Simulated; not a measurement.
## Molecular dynamics of H$_{5}$N$_{2}$

Input:

```yaml
crystal:
  periodic: [false, false, false]
  atoms:
    - { symbol: H, position_ang: [-0.0802, 0.1034, -0.0066] }
    - { symbol: "N", position_ang: [0.179, 0.4058, -1.2838] }
    - { symbol: "N", position_ang: [-0.3459, -0.3072, 1.2391] }
    - { symbol: H, position_ang: [-0.6499, 0.0359, -1.7451] }
    - { symbol: H, position_ang: [0.9509, -0.2114, -1.5217] }
    - { symbol: H, position_ang: [-0.6116, 0.5545, 1.7071] }
    - { symbol: H, position_ang: [0.5577, -0.581, 1.6111] }
magnetization:
  spin_polarized: true
  initial_magnetization: 1
basis:
  gaussian: { orbitals: def2-SVP }
hamiltonian:
  xc: pbe0
  dispersion: d4
md:
  timestep: 0.5
  n_steps: 150
  ensemble: nve
  temperature: 600.0
  initial_velocities: maxwell_boltzmann
  seed: 419181
```

Run as:

```bash
$ dft run input.yaml --threads 1 --pin off --max-ram 2048MiB --backend cpu --events-out ev --progress --plain --runs-dir out
```

It starts from a rough guess of a transition structure, not a stationary point.

Output, in part (step lines, the closing report, with atoms numbered from 0):

```
md step     0: t =     0.00 fs  T =   600.0 K  F+E_penalty+E_count = -3052.81212693 eV  E_kin = 0.387780 eV  conserved = -3052.42434693 eV  (29 SCF iters)
md step     1: t =     0.50 fs  T =   585.8 K  F+E_penalty+E_count = -3052.80288878 eV  E_kin = 0.378607 eV  conserved = -3052.42428227 eV  (36 SCF iters)
md step     2: t =     1.00 fs  T =   523.4 K  F+E_penalty+E_count = -3052.76172071 eV  E_kin = 0.338267 eV  conserved = -3052.42345383 eV  (36 SCF iters)
md step     3: t =     1.50 fs  T =   430.9 K  F+E_penalty+E_count = -3052.70079224 eV  E_kin = 0.278514 eV  conserved = -3052.42227809 eV  (37 SCF iters)
md step     4: t =     2.00 fs  T =   335.8 K  F+E_penalty+E_count = -3052.63817477 eV  E_kin = 0.217034 eV  conserved = -3052.42114069 eV  (36 SCF iters)
md step     5: t =     2.50 fs  T =   265.3 K  F+E_penalty+E_count = -3052.59174636 eV  E_kin = 0.171442 eV  conserved = -3052.42030399 eV  (38 SCF iters)
md step     6: t =     3.00 fs  T =   239.7 K  F+E_penalty+E_count = -3052.57485743 eV  E_kin = 0.154947 eV  conserved = -3052.41991036 eV  (37 SCF iters)
md step     7: t =     3.50 fs  T =   269.0 K  F+E_penalty+E_count = -3052.59389891 eV  E_kin = 0.173886 eV  conserved = -3052.42001297 eV  (38 SCF iters)
[... lines left out ...]
Total energy: -3053.23746718 eV, -112.2044073602 hartree
Atom 0 at    -0.266952    -0.504983    -0.979530 Å, force     0.755864     1.488956    -1.010978 eV/Å
Atom 1 at     0.230475     0.344559    -1.384969 Å, force    -0.239175    -0.717027     0.482948 eV/Å
Atom 2 at    -0.337589    -0.331064     1.444241 Å, force    -0.589012    -0.937173    -0.488629 eV/Å
Atom 3 at    -0.429454     1.043366    -1.693288 Å, force    -0.894999     0.226783     0.555983 eV/Å
Atom 4 at     0.647615     0.166211    -2.292442 Å, force     0.417952    -0.936399     0.030510 eV/Å
Atom 5 at    -1.109629     0.240606     1.795361 Å, force    -0.162625     0.346736     0.170877 eV/Å
Atom 6 at     0.494537     0.138810     1.769926 Å, force     0.711995     0.528124     0.259288 eV/Å
Dipole moment:    -0.196997     0.211916    -0.010174 e Å
```

The steps, from the saved trajectory:

```
time (fs)  T (K)  potential energy less start (eV)  conserved less start (meV/atom)
        0    600                             0.000                             0.00
      2.5    265                             0.220                             0.58
        5    609                            -0.004                             0.23
      7.5    812                            -0.139                            -0.23
       10    753                            -0.099                             0.01
     12.5    704                            -0.065                             0.36
       15    407                             0.126                             0.19
     17.5    329                             0.181                             0.75
       20   1225                            -0.410                            -0.78
     22.5    207                             0.265                             1.58
       25    981                            -0.249                            -0.42
     27.5    253                             0.229                             0.75
       30    743                            -0.091                             0.10
     32.5    950                            -0.231                            -0.66
       35    652                            -0.035                            -0.14
     37.5    671                            -0.043                             0.46
       40    537                             0.042                             0.13
     42.5    573                             0.022                             0.61
       45   1212                            -0.404                            -1.26
     47.5    693                            -0.060                            -0.01
       50    958                            -0.231                             0.04
     52.5    393                             0.139                             0.67
       55   1265                            -0.434                            -0.68
     57.5    476                             0.092                             1.71
       60   1235                            -0.414                            -0.51
     62.5    362                             0.160                             0.79
       65   1276                            -0.442                            -0.70
     67.5    363                             0.167                             1.87
       70   1232                            -0.413                            -0.65
     72.5    340                             0.173                             0.79
       75   1249                            -0.425                            -0.87
```

All steps were run. The conserved energy stayed within 1.9 meV per atom of its start (net change -0.87 meV per atom), so the integration is sound. The kinetic energy rose, since the run started high on the potential surface and went downhill. It ends in pieces (H2N + H3N), so much of that is their flight and rotation, not heat. A run of 0.075 ps of so small a system gives no equilibrium averages.

The planned step would form H1–N3 and break H1–N2. These pairs go: H1–N3 1.34 → 2.43 Å, H1–N2 1.34 → 1.06 Å. In the last frame they stand as before the step (other bonds may differ from the relaxed reactants and products). It ends as H2N + H3N. Pairs count as bonded within 1.25 times the sum of covalent radii (0.12 Å more for H–H).

Last frame:

```xyz
7
Properties=species:S:1:pos:R:3
H -0.267 -0.505 -0.980
N 0.231 0.345 -1.385
N -0.338 -0.331 1.444
H -0.429 1.043 -1.693
H 0.648 0.166 -2.292
H -1.110 0.241 1.795
H 0.494 0.139 1.770
```

Run time: 2.1 min on 1 thread of Intel(R) Xeon(R) 6975P-C (Granite Rapids), with other jobs on the host, peak memory 0.13 GiB.
